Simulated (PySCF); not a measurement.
Gas-phase reaction: H3SiN(CH3)2 + C4H6 (cyclic) = (CH3)3SiH + C2H4 + HCN

Method: PySCF energies (xtb for GFN2) plus ideal-gas RRHO corrections (1 bar). † marks an energy on the PBE0/def2-TZVP geometry and frequencies; other levels use their own. CCSD(T) freezes the core. 6-31G* has spherical d functions here. All species are closed-shell singlets. CCSD(T) isn't extrapolated to the basis-set limit. The harmonic model lacks anharmonicity and excited electronic states, which grow with temperature; levels with a mode under 35 cm⁻¹ are left out. Internal rotation in H3SiN(CH3)2, (CH3)3SiH is treated as a harmonic vibration of one conformer, which makes the entropy rough.

ΔH° and ΔS° at 298 K: BLYP/def2-TZVP† -138 kJ, 162 J/K; CCSD(T)/def2-SVP† -88 kJ, 162 J/K; GFN2-xTB 238 kJ, 173 J/K; HF/6-31G* -116 kJ, 162 J/K.

Task: With the heat capacities included, give log10 K (1 bar) at 500, 1000, 1400, 1800, 2500 K from BLYP/def2-TZVP†, CCSD(T)/def2-SVP†, GFN2-xTB, HF/6-31G*.

Result: 
| T (K) | BLYP/def2-TZVP† | CCSD(T)/def2-SVP† | GFN2-xTB | HF/6-31G* |
|---|---|---|---|---|
| 500 | 23.0 | 17.8 | -15.8 | 20.8 |
| 1000 | 16.1 | 13.5 | -3.2 | 15.0 |
| 1400 | 14.1 | 12.2 | 0.4 | 13.4 |
| 1800 | 12.9 | 11.5 | 2.3 | 12.4 |
| 2500 | 11.7 | 10.7 | 4.1 | 11.4 |
